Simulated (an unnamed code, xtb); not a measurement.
## Ranking isomers of C3H3F3

9 gas-phase structures of C3H3F3, from a drawn sample of its isomers (lower ones may exist). Each was relaxed with GFN2-xTB; where two conformers were screened, the lower at r2SCAN-D4/def2-SVP is listed:

A. `FCC=C(F)F`, a singlet
B. `F/C=C/C(F)F`, a singlet
C. `C=C(F)C(F)F`, a singlet
D. `F/C=C(\F)CF`, a singlet
E. `F[C@@H]1CC1(F)F`, a singlet
F. `F/C=C(/F)CF`, a singlet
G. `C=CC(F)(F)F`, a singlet
H. `F/C=C\C(F)F`, a singlet
I. `CC(F)=C(F)F`, a singlet

**Question.** Estimate their order in r2SCAN-D4/def2-SVP energy at these geometries, lowest first.

**Answer.** Calculated order at r2SCAN-D4/def2-SVP: G (0.0), H (61.7), B (62.8), C (71.2), A (74.5), I (75.3), E (113.2), D (115.2), F (116.3) kJ/mol. Less than 1 kcal/mol parts H and B; C and A; A and I; E and D; D and F, so the order within those pairs means little.

Energies above the lowest of each column, in kJ/mol; the last columns are at B3LYP-D3(BJ)/def2-SVP geometries and were run for some of them only (a dash: not run or not comparable):

| structure | GFN2-xTB | HF/STO-3G | r2SCAN-D4/def2-SVP | B3LYP-D3(BJ)/def2-SVP | CCSD(T)/def2-SVP + ΔMP2/def2-TZVPP |
| --- | --- | --- | --- | --- | --- |
| G | 0.0 | 0.0 | 0.0 | 0.0 | 0.0 |
| H | 16.7 | 37.4 | 61.7 | 56.3 | 54.6 |
| B | 15.7 | 39.8 | 62.8 | 57.5 | 56.2 |
| C | 22.2 | 41.6 | 71.2 | 57.5 | – |
| A | 10.7 | 22.6 | 74.5 | – | – |
| I | 11.7 | 5.2 | 75.3 | – | – |
| E | 26.3 | 34.8 | 113.2 | – | – |
| D | 33.5 | 58.5 | 115.2 | – | – |
| F | 33.4 | 57.3 | 116.3 | – | – |

Every level run on G puts it lowest or level with the lowest. Flexible structures stand in one conformer each, not always the lowest. Frequencies (B3LYP-D3(BJ)/def2-SVP) were run for B, G, H alone. ΔMP2 is the change of the MP2 energy from the smaller to the larger basis.

Over these structures GFN2-xTB departs from r2SCAN-D4/def2-SVP by 20.0 kJ/mol on average once a common shift is removed. The r2SCAN-D4/def2-SVP energy: about 3.3 s on a shared host (unnamed code, xtb 6.7.1).

Hardware used for the timed runs behind this: 2 threads of Intel Xeon at 2.5 GHz (Skylake/Cascade Lake). The machines were shared, and the unnamed code was a development build.
